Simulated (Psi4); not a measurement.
# TPSSh/6-31G(d) (spherical functions) run of C2HClF2 (SMILES FC(F)=CCl)

Aim: the vertical singlet–triplet gap of C2HClF2 at TPSSh/6-31G* (spherical functions), from 2 runs. 

Program for the calculation: Psi4 1.11.

2 further runs of the same task are left out: 2 set aside as unsound or not needed.

## 1. The structure to begin with

The species is C2HClF2 (6 atoms), meant as a singlet with charge 0. SMILES: `FC(F)=CCl`. The coordinates come from a PBE0-D4/def2-TZVP relaxation.

Bond lengths: F1–C2 1.312 Å, C2–F3 1.305 Å, C2–C4 1.321 Å, C4–Cl5 1.706 Å, C4–H6 1.079 Å. Angles: F1–C2–F3 111.1°, F1–C2–C4 123.1°, F3–C2–C4 125.8°, C2–C4–Cl5 122.3°, C2–C4–H6 120.1°, Cl5–C4–H6 117.5°.

## 2. A single-point energy at TPSSh/6-31G(d) (spherical functions)

The input, c2hclf2.xyz:

```xyz
6
C2HClF2
F      0.901010    -0.810380     1.342040
C      0.267650    -0.562200     0.220370
F      0.192510    -1.632620    -0.522730
C     -0.218360     0.626770    -0.086550
Cl    -1.039010     0.926430    -1.552100
H     -0.103800     1.452000     0.598970
```

The input, job.py:

```python
import psi4

psi4.set_memory('1600 MB')
psi4.set_num_threads(1)
psi4.core.set_output_file('c2hclf2.out', False)

with open('c2hclf2.xyz') as f:
    atoms = ''.join(f.readlines()[2:])
mol = psi4.geometry('0 1\n' + atoms + 'symmetry c1\nno_reorient\nno_com')

psi4.set_options({
    'basis': '6-31G*',
    'puream': True,
    'e_convergence': 1e-09,
    'd_convergence': 1e-08,
    'scf_type': 'pk',
    'dft_radial_points': 99,
    'dft_spherical_points': 590,
})

e, wfn = psi4.energy("tpssh", molecule=mol, return_wfn=True)
psi4.oeprop(wfn, "QUADRUPOLE", "MAYER_INDICES", "WIBERG_LOWDIN_INDICES", title="TPSSH")
print(f'tpssh energy: {e:.10f} Eh')
```

Started as:

```
python job.py
```

c2hclf2.out (excerpt; [...] marks lines left out):

```text
[...]
  Running in c1 symmetry.
[...]
  Nuclear repulsion =  213.574873883427898
[...]
  Multiplicity = 1
[...]
  Nalpha       = 24
  Nbeta        = 24
[...]
    Number of basis functions: 76
[...]
   @RKS iter   1:  -736.52621862700846    1.88171e-02   6.46346e-03 DIIS/ADIIS
[...]
   @RKS iter  12:  -736.64207762403078    4.54747e-13   4.30560e-09 DIIS
[...]
    Orbital Energies [Eh]
    ---------------------
    Doubly Occupied:
       1A   -101.386035     2A    -24.665196     3A    -24.664033
       4A    -10.302185     5A    -10.184286     6A     -9.391745
       7A     -7.141768     8A     -7.130409     9A     -7.130127
      10A     -1.278890    11A     -1.218516    12A     -0.869933
      13A     -0.744443    14A     -0.620927    15A     -0.568283
      16A     -0.520873    17A     -0.511673    18A     -0.445514
      19A     -0.427941    20A     -0.423478    21A     -0.402884
      22A     -0.355490    23A     -0.309274    24A     -0.237219
[...]
  @RKS Final Energy:  -736.64207762403078
   => Energetics <=
    Nuclear Repulsion Energy =            213.5748738834278981
    One-Electron Energy =               -1441.2985482831668378
    Two-Electron Energy =                 545.7026001471153904
    DFT Exchange-Correlation Energy =     -54.6210033714072054
    Empirical Dispersion Energy =           0.0000000000000000
    VV10 Nonlocal Energy =                  0.0000000000000000
    Total Energy =                       -736.6420776240307760
[...]
 Multipole Moments:
 ------------------------------------------------------------------------------------
     Multipole            Electronic (a.u.)      Nuclear  (a.u.)        Total (a.u.)
 ------------------------------------------------------------------------------------
 L = 1.  Multiply by 2.5417464519 to convert [e a0] to [Debye]
 Dipole X            :         14.5509848          -14.4177600            0.1332248
 Dipole Y            :          8.4703320           -8.3115257            0.1588062
 Dipole Z            :         33.6311108          -33.2781149            0.3529959
 Magnitude           :                                                    0.4093585
 L = 2.  Multiply by 1.3450342976 to convert [e a0^2] to [Debye ang]
 Quadrupole XX       :       -120.5208507           95.4145757          -25.1062750
 Quadrupole XY       :         99.0023022          -98.6989452            0.3033570
[...]
```

On the terminal:

```text
tpssh energy: -736.6420776240 Eh
```

Wall time 31 s (1 thread of Intel Xeon Platinum 8375C at 2.90GHz (Ice Lake), shared host); peak memory 1 GiB.

## 3. The triplet

The input, c2hclf2.inp:

```
memory 1600 mb

molecule m {
  0 3
  F      0.901010    -0.810380     1.342040
  C      0.267650    -0.562200     0.220370
  F      0.192510    -1.632620    -0.522730
  C     -0.218360     0.626770    -0.086550
  Cl    -1.039010     0.926430    -1.552100
  H     -0.103800     1.452000     0.598970
  symmetry c1
}

set globals {
  reference            uks
  puream               true
  e_convergence        1e-09
  d_convergence        1e-08
  scf_type             pk
  dft_radial_points    99
  dft_spherical_points 590
  maxiter              100
}

energy_value, wavefunction = energy("tpssh/6-31G*", return_wfn=True)
```

Started as:

```
psi4 c2hclf2.inp c2hclf2.out -n 1
```

c2hclf2.out (excerpt; [...] marks lines left out):

```text
[...]
  Running in c1 symmetry.
[...]
  Nuclear repulsion =  213.574873883427927
[...]
  Multiplicity = 3
[...]
  Nalpha       = 25
  Nbeta        = 23
[...]
    Number of basis functions: 76
[...]
   @UKS iter   1:  -736.30037545356072    2.44660e-01   7.35868e-03 DIIS/ADIIS
[...]
   @UKS iter  15:  -736.47628487962550   -4.54747e-13   3.08383e-09 DIIS
[...]
   @S^2 Observed:                2.008109367E+00
[...]
    Orbital Energies [Eh]
    ---------------------
    Alpha Occupied:
       1A   -101.408633     2A    -24.646818     3A    -24.643719
       4A    -10.247575     5A    -10.193995     6A     -9.412981
       7A     -7.161851     8A     -7.154349     9A     -7.150844
      10A     -1.258589    11A     -1.199106    12A     -0.889793
      13A     -0.761409    14A     -0.610792    15A     -0.553457
      16A     -0.522609    17A     -0.515509    18A     -0.452316
      19A     -0.419712    20A     -0.413778    21A     -0.387305
      22A     -0.387100    23A     -0.323986    24A     -0.277132
      25A     -0.070259
    Alpha Virtual:
[...]
  @UKS Final Energy:  -736.47628487962550
   => Energetics <=
    Nuclear Repulsion Energy =            213.5748738834279266
    One-Electron Energy =               -1441.2903322669144472
    Two-Electron Energy =                 545.9208689572959656
    DFT Exchange-Correlation Energy =     -54.6816954534348909
    Empirical Dispersion Energy =           0.0000000000000000
    VV10 Nonlocal Energy =                  0.0000000000000000
    Total Energy =                       -736.4762848796254957
[...]
 Multipole Moments:
 ------------------------------------------------------------------------------------
     Multipole            Electronic (a.u.)      Nuclear  (a.u.)        Total (a.u.)
 ------------------------------------------------------------------------------------
 L = 1.  Multiply by 2.5417464519 to convert [e a0] to [Debye]
 Dipole X            :          0.4053406           -0.4645792           -0.0592386
 Dipole Y            :         -2.1379038            2.5935583            0.4556545
 Dipole Z            :         -0.3798415            0.5147756            0.1349340
 Magnitude           :                                                    0.4788919
[...]
```

Wall time 62 s (1 thread of Intel Xeon Platinum 8375C at 2.90GHz (Ice Lake), shared host); peak memory 1 GiB.

## 4. Results

At TPSSh/6-31G* (spherical functions):

| quantity | value |
| --- | --- |
| singlet: total energy | -736.64208 Eh |
| singlet: dipole moment | 1.04 D |
| singlet: HOMO energy | -6.46 eV |
| singlet: LUMO energy | 0.12 eV |
| singlet: HOMO–LUMO gap | 6.58 eV |
| triplet: total energy | -736.47628 Eh |
| triplet: dipole moment | 1.22 D |
| triplet: HOMO energy (highest over α and β) | -1.91 eV |
| triplet: ⟨S²⟩ | 2.008 |
| vertical energy of the triplet above the singlet | 4.511 eV |

At this shape the triplet lies 4.51 eV (435 kJ/mol) above the singlet.
